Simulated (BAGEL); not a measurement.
**BNH2Cl (SMILES N[B]Cl) at UHF/STO-3G (density fitting with qzvpp-jkfit)**

What is the energy change on altering one bond length of BNH2Cl at UHF/STO-3G (density fitting with qzvpp-jkfit)? 

The calculation is run with BAGEL 1.2.2.

2 further runs of the same task are left out: 1 that didn't finish, 1 set aside as unsound or not needed. Runs told in other sessions of the task aren't counted.

### 1 The structure to begin with

BNH2Cl: 5 atoms, total charge 0, spin state doublet. SMILES: `N[B]Cl`. Geometry: relaxed at PBE0-D4/def2-TZVP. This is one conformer, not always the lowest.

Bond lengths: N1–B2 1.376 Å, B2–Cl3 1.746 Å, N1–H4 1.005 Å, N1–H5 1.010 Å. Angles: N1–B2–Cl3 124.3°, B2–N1–H4 122.3°, B2–N1–H5 123.4°, H4–N1–H5 114.3°.

### 2 A single-point energy at UHF/STO-3G (density fitting with qzvpp-jkfit)

Input file input.json:

```json
{ "bagel" : [

{
  "title" : "molecule",
  "basis" : "sto-3g",
  "df_basis" : "qzvpp-jkfit",
  "angstrom" : true,
  "geometry" : [
    { "atom" : "N", "xyz" : [      -0.334000,       0.412100,      -0.256700 ] },
    { "atom" : "B", "xyz" : [      -0.098400,      -0.544600,       0.704400 ] },
    { "atom" : "Cl", "xyz" : [       1.343200,      -1.526200,       0.784600 ] },
    { "atom" : "H", "xyz" : [      -1.176700,       0.959900,      -0.273100 ] },
    { "atom" : "H", "xyz" : [       0.315800,       0.625100,      -1.000600 ] }
  ]
},

{
  "title" : "uhf",
  "nopen" : 1
},

{
  "title" : "print",
  "file" : "orbitals.molden",
  "orbitals" : true
}

]}
```

The run is started by

```bash
$ BAGEL_NUM_THREADS=1 BAGEL input.json > input.out
```

Log:

```text
* using 1 threads per process

  ===============================================================
  ===============================================================

  *** Geometry ***

  { "atom" : "N", "xyz" : [     -0.631169,      0.778756,     -0.485093 ] },
  { "atom" : "B", "xyz" : [     -0.185949,     -1.029145,      1.331123 ] },
  { "atom" : "Cl", "xyz" : [      2.538280,     -2.884100,      1.482679 ] },
  { "atom" : "H", "xyz" : [     -2.223641,      1.813948,     -0.516084 ] },
  { "atom" : "H", "xyz" : [      0.596776,      1.181268,     -1.890860 ] },

  Number of auxiliary basis functions:      316

  Since a DF basis is specified, we compute 2- and 3-index integrals:
    o Being stored without compression. Storage requirement is 0.001 GB

  Number of basis functions:       21
  Number of electrons      :       31

    * METHOD: MOLECULE                             0.07

  *** Open-shell HF ***

  === Nuclear Repulsion ===
    77.6180760985

      * DIIS with orbital gradients will be used.

  === UHF iteration (sto-3g) ===
      0       -533.81320200          0.02511457           0.01
      1       -533.85910123          0.00770966           0.01
      2       -533.86517587          0.00315226           0.01
      3       -533.86644635          0.00127156           0.01
      4       -533.86688970          0.00023122           0.01
      5       -533.86696666          0.00007460           0.01
      6       -533.86698850          0.00003540           0.01
      7       -533.86699720          0.00001686           0.01
      8       -533.86699886          0.00000394           0.01
      9       -533.86699889          0.00000104           0.01
     10       -533.86699890          0.00000055           0.01
     11       -533.86699890          0.00000018           0.01
     12       -533.86699890          0.00000005           0.01
     13       -533.86699890          0.00000002           0.01
     14       -533.86699890          0.00000001           0.01
    * SCF iteration converged.

    * S^2 (UHF) is 0.7587

    * Permanent dipole moment:
           (    0.778971,    -0.902252,     0.486059) a.u.

    * METHOD: UHF                                  0.19

    * METHOD: PRINT                                0.00

  ===============================================================
```

Wall time 0.4 s (1 thread of Arm Neoverse V1, shared host).

### 3 The distorted shape, same level

Input file job.json:

```json
{ "bagel" : [

{
  "title" : "molecule",
  "basis" : "sto-3g",
  "df_basis" : "qzvpp-jkfit",
  "angstrom" : true,
  "geometry" : [
    { "atom" : "N", "xyz" : [      -0.404675,       0.699090,      -0.545010 ] },
    { "atom" : "B", "xyz" : [      -0.098400,      -0.544600,       0.704400 ] },
    { "atom" : "Cl", "xyz" : [       1.343200,      -1.526200,       0.784600 ] },
    { "atom" : "H", "xyz" : [      -1.247375,       1.246890,      -0.561410 ] },
    { "atom" : "H", "xyz" : [       0.245125,       0.912090,      -1.288910 ] }
  ]
},

{ "title" : "uhf", "charge" : 0, "nopen" : 1 },

{ "title" : "print", "file" : "orbitals.molden", "orbitals" : true }

]}
```

The run is started by

```bash
$ BAGEL_NUM_THREADS=1 BAGEL job.json > job.out
```

Log:

```text
* using 1 threads per process

  ===============================================================
  ===============================================================

  *** Geometry ***

  { "atom" : "N", "xyz" : [     -0.764725,      1.321089,     -1.029920 ] },
  { "atom" : "B", "xyz" : [     -0.185949,     -1.029145,      1.331123 ] },
  { "atom" : "Cl", "xyz" : [      2.538280,     -2.884100,      1.482679 ] },
  { "atom" : "H", "xyz" : [     -2.357197,      2.356281,     -1.060911 ] },
  { "atom" : "H", "xyz" : [      0.463219,      1.723600,     -2.435687 ] },

  Number of auxiliary basis functions:      316

  Since a DF basis is specified, we compute 2- and 3-index integrals:
    o Being stored without compression. Storage requirement is 0.001 GB

  Number of basis functions:       21
  Number of electrons      :       31

    * METHOD: MOLECULE                             0.06

  *** Open-shell HF ***

  === Nuclear Repulsion ===
    70.9418547075

      * DIIS with orbital gradients will be used.

  === UHF iteration (sto-3g) ===
      0       -533.66715388          0.04149992           0.01
      1       -533.74713367          0.01944312           0.01
      2       -533.76497526          0.00817095           0.01
      3       -533.76877452          0.00255722           0.01
      4       -533.77056412          0.00035160           0.01
      5       -533.77072655          0.00013701           0.01
      6       -533.77080454          0.00008467           0.01
      7       -533.77082481          0.00007506           0.01
      8       -533.77086249          0.00002263           0.01
      9       -533.77086268          0.00000687           0.01
     10       -533.77086315          0.00000199           0.01
     11       -533.77086314          0.00000116           0.01
     12       -533.77086316          0.00000041           0.01
     13       -533.77086316          0.00000021           0.01
     14       -533.77086316          0.00000008           0.01
     15       -533.77086316          0.00000003           0.01
     16       -533.77086316          0.00000001           0.01
     17       -533.77086316          0.00000001           0.01
    * SCF iteration converged.

    * S^2 (UHF) is 0.7549

    * Permanent dipole moment:
           (    0.526351,    -0.404826,     0.084642) a.u.

    * METHOD: UHF                                  0.23

    * METHOD: PRINT                                0.00

  ===============================================================
```

It took 0.42 s on 1 thread of Arm Neoverse V1, shared host.

### 4 Results

Level: UHF/STO-3G (density fitting with qzvpp-jkfit).

| quantity | value |
| --- | --- |
| first shape: total energy | -533.86700 Eh |
| first shape: dipole moment | 3.27 D |
| first shape: ⟨S²⟩ | 0.759 |
| distorted shape: total energy | -533.77086 Eh |
| distorted shape: dipole moment | 1.70 D |
| distorted shape: ⟨S²⟩ | 0.755 |
| energy change with the N1–B2 bond stretched from 1.376 to 1.789 Å | 2.616 eV |

**Reading.** With the N1–B2 bond stretched from 1.376 to 1.789 Å the energy rises by 2.62 eV (252 kJ/mol). The first shape isn't relaxed at this level, so the change isn't measured from a minimum. The minimal basis adds a large error of its own.
